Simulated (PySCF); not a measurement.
**Calibrating a computed gas-phase basicity (−ΔG)**

Computed at ωB97X-D3(BJ)/def2-TZVP // PBE0-D3(BJ)/def2-SVP with PySCF (density fitting, grid level 2). Thermal corrections: PBE0-D3(BJ)/def2-SVP frequencies, unscaled, ideal gas at 298.15 K and 1 bar, quasi-RRHO entropy.

```csv
molecule,computed / kJ/mol,measured / kJ/mol
"acetylene, `C#C` (C2H2)",632,617
"1,3-butadiyne, `C#CC#C` (C4H2)",725,713
"propyne, `C#CC` (C3H4)",737,723
`C1=CCC1` (C4H6),742,?
"allene, `C=C=C` (C3H4)",755,746
"2-pentyne, `CC#CCC` (C5H8)",760,778
"1-hexene, `C=CCCCC` (C6H12)",770,776
"2-methyl-2-butene, `CC=C(C)C` (C5H10)",811,780
"isopropenylcyclopropane, `C=C(C)C1CC1` (C6H10)",869,843
```

Question: Fit a straight line to the complete rows and predict the measured value of cyclobutene, `C1=CCC1` (C4H6).

Answer: measured = 32.9 + 0.9429·computed (8 points, rms 14 kJ/mol, correlation 0.972). At 742 this gives 733 kJ/mol; the measured value is 754 kJ/mol, so the fit is off by 21.

Measured values: NIST Chemistry WebBook, evaluated or the median of agreeing entries.

2-methyl-2-butene, isopropenylcyclopropane: the gap is larger than usual, and may come from another state, site, conformer or species, from the functional or basis, or from an outlying measurement.

(cyclobutene) Structures, frequencies and single points took 3.1 min of wall time on 1 thread of Arm Neoverse V1 (shared host), launched as `OMP_NUM_THREADS=1 python redox_run.py task.json out`.
